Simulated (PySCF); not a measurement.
**BHO2 (oxoborinic acid) at 6 levels**

Aim: a comparison of 6 runs (M06-2X/STO-3G, PBE0/STO-3G, SVWN5/STO-3G, r2SCAN/STO-3G, CCSDTQ/STO-3G, NEVPT2(2,2)/STO-3G) of BHO2 (oxoborinic acid). Input form: a Python script.

The calculation is run with PySCF 2.14.0.

## 1. The structure to begin with

BHO2: 4 atoms, total charge 0, spin state singlet. As SMILES, `O=BO`. The coordinates come from a PBE0-D4/def2-TZVP relaxation.

Bond lengths: O1–B2 1.210 Å, B2–O3 1.322 Å, O3–H4 0.960 Å. Angles: O1–B2–O3 177.5°, B2–O3–H4 117.0°.

## 2. The energy at M06-2X/STO-3G (run 1)

File input.py:

```python
from pyscf import gto, dft

mol = gto.M(
    atom='O -1.555100 0.523500 0.428500; B -0.423900 0.132000 0.248600; O 0.816700 -0.302000 0.108600; H 1.162300 -0.353500 -0.785700',
    basis='sto-3g',
    charge=0,
    spin=0,
    verbose=4,
    max_memory=1860,
)

mf = dft.RKS(mol, xc='m06-2x')
mf.grids.level = 5
mf.conv_tol = 1e-10
mf.kernel()
if not mf.converged:
    mf = mf.newton().run(mf.mo_coeff, mf.mo_occ)

energy = mf.e_tot
print('E = %.10f Eh' % energy)
```

On the command line:

```sh
$ OMP_NUM_THREADS=1 python input.py
```

Log:

```text
PySCF version 2.14.0

[... 73 lines left out ...]
converged SCF energy = -173.559243399076
E = -173.5592433991 Eh
```

Run time: 2.9 s. Hardware: 1 thread of Arm Neoverse V2, shared host; peak memory 0.19 GiB.

## 3. A single-point energy at PBE0/STO-3G (run 2)

File geometry.xyz:

```xyz
4
BHO2
O     -1.555100     0.523500     0.428500
B     -0.423900     0.132000     0.248600
O      0.816700    -0.302000     0.108600
H      1.162300    -0.353500    -0.785700
```

File input.py:

```python
from pyscf import gto, dft

system = gto.Mole()
system.atom = 'geometry.xyz'
system.max_memory = 1860
system.spin = 0
system.basis = 'sto-3g'
system.verbose = 4
system.build()

ks = dft.RKS(system)
ks.xc = 'pbe0'
ks.conv_tol = 1e-10
ks.grids.level = 5
ks.kernel()
if not ks.converged:
    ks = ks.newton().run(ks.mo_coeff, ks.mo_occ)

e_final = ks.e_tot
print('E(%s) = %.9f' % ('PBE0', e_final))
```

On the command line:

```sh
$ OMP_NUM_THREADS=1 python input.py
```

Log:

```text
PySCF version 2.14.0

[... 69 lines left out ...]
converged SCF energy = -173.38686583498
E(PBE0) = -173.386865835
```

Run time: 1.9 s. Hardware: 1 thread of Arm Neoverse V2, shared host; peak memory 0.18 GiB.

Runs 3 to 5 aren't shown in full; the table further down has their settings and results.

## 4. A single-point energy at NEVPT2(2,2)/STO-3G (run 6)

File job.py:

```python
import numpy
from pyscf import gto, scf, mp, mcscf, mrpt

molecule = gto.M(
    atom=[
    ('O', (-1.555100, 0.523500, 0.428500)),
    ('B', (-0.423900, 0.132000, 0.248600)),
    ('O', (0.816700, -0.302000, 0.108600)),
    ('H', (1.162300, -0.353500, -0.785700)),
],
    max_memory=1860,
    verbose=3,
    basis='sto-3g',
    charge=0,
)

myscf = scf.RHF(molecule)
myscf.conv_tol = 1e-10
myscf.kernel()
if not myscf.converged:
    myscf = myscf.newton().run(myscf.mo_coeff, myscf.mo_occ)

pt = mp.MP2(scf.addons.convert_to_uhf(myscf)).run()
noons, natorbs = mcscf.addons.make_natural_orbitals(pt)
print('natural occupations', numpy.round(noons[:40], 4))
cas = mcscf.CASSCF(myscf, 2, 2)
cas.fix_spin_(ss=0.0)
cas.natorb = True
cas.kernel(natorbs)
e_pt2 = mrpt.NEVPT(cas).kernel()
e_tot = cas.e_tot + e_pt2
print(f'total energy: {e_tot:.8f} hartree')
```

On the command line:

```sh
$ OMP_NUM_THREADS=1 python job.py
```

Log:

```text
converged SCF energy = -172.702109578415
E(UMP2) = -172.857628864015  E_corr = -0.155519285599664
E(SCS-UMP2) = -172.856352957089  E_corr = -0.154243378673555
natural occupations [2.     2.     1.9999 1.9981 1.9969 1.9911 1.9875 1.9851 1.9784 1.9582
 1.9532 0.052  0.0506 0.0261 0.014  0.009 ]
CASSCF energy = -172.726979500641
CASCI E = -172.726979500641  E(CI) = -1.42074627681021  S^2 = 0.0000000
Sr    (-1)',   E = -0.00000000012352
Si    (+1)',   E = -0.00000000017535
Sijrs (0)  ,   E = -0.07663948482013
Sijr  (+1) ,   E = -0.00659721111980
Srsi  (-1) ,   E = -0.00045243502748
Srs   (-2) ,   E = -0.00029216339173
Sij   (+2) ,   E = -0.00122409142360
Sir   (0)' ,   E = -0.04401216154941
Nevpt2 Energy = -0.129217547631013
total energy: -172.85619705 hartree
```

It took 0.66 s on 1 thread of Arm Neoverse V2, shared host; peak memory 0.12 GiB.

## 5. The series

```tsv
run	level	integration grid	frozen core orbitals	energy (Eh)	dipole moment (D) of the reference	HOMO energy (eV)	LUMO energy (eV)	wall time
1	M06-2X/STO-3G	5	–	-173.559243	2.67	-7.16	6.70	2.9 s
2	PBE0/STO-3G	5	–	-173.386866	2.69	-5.54	5.45	1.9 s
3	SVWN5/STO-3G	5	–	-172.194313	2.74	-3.82	4.14	1.4 s
4	r2SCAN/STO-3G	5	–	-173.496224	2.73	-4.21	4.58	2.6 s
5	CCSDTQ/STO-3G	–	3	-172.878223	2.74	-9.76	10.45	23 s
6	NEVPT2(2,2)/STO-3G	–	–	-172.856197	2.74	-9.76	10.45	0.66 s
```

## 6. Outcome

| quantity | value |
| --- | --- |
| run 6: total energy | -172.85620 Eh |
| run 6: dipole moment (Hartree–Fock density) | 2.74 D |
| run 6: HOMO energy (Hartree–Fock orbitals) | -9.76 eV |
| run 6: LUMO energy (Hartree–Fock orbitals) | 10.45 eV |
| run 6: HOMO–LUMO gap (Hartree–Fock orbitals) | 20.21 eV |

Over runs 1, 2, 3, 4 the dipole moment (its size) runs from 2.67 D (M06-2X/STO-3G) to 2.74 D (SVWN5/STO-3G). Over runs 1, 2, 3, 4 the HOMO–LUMO gap runs from 7.95 eV (SVWN5/STO-3G) to 13.86 eV (M06-2X/STO-3G). Totals of different functionals can't be ranked against each other. In runs 1, 2, 3, 4, 5, 6 the basis is minimal, so the values are rough. All runs together took 33 s, the longest 23 s.
